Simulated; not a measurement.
Final energies of acetic acid in kcal/mol relative to the state "singlet", each level at its own relaxed geometry (unnamed code in def2-TZVP; open shells unrestricted; singlets unrestricted at r2SCAN, unrestricted at B3LYP (VWN5), unrestricted at PBE0). Multiplicity 5 is not shown (unconverged, doubtful, dissociated or too high). An optimiser finds the nearest stationary point, so a lower structure may exist.

The multiplicity alone is fixed; the levels may sit in different spatial states of the open shells.

The structure taken as zero, at PBE0/def2-TZVP:

```xyz
8

C     -0.9478    -0.1559     0.0091
C      0.4612     0.3082    -0.1805
O      1.3321    -0.4561     0.5055
O      0.8126     1.2388    -0.8519
H     -1.6227     0.4916    -0.5441
H     -1.0461    -1.1860    -0.3388
H     -1.2013    -0.1466     1.0708
H      2.2118    -0.0940     0.3299
```
Charge 0, spin multiplicity 1.

```tsv
state	ends at PBE0 as	r2SCAN	B3LYP (VWN5)	PBE0
singlet	bonds of the start (Cs)	0.0	0.0	0.0
triplet	bonds of the start (C1)	94.4	97.4	96.9
```
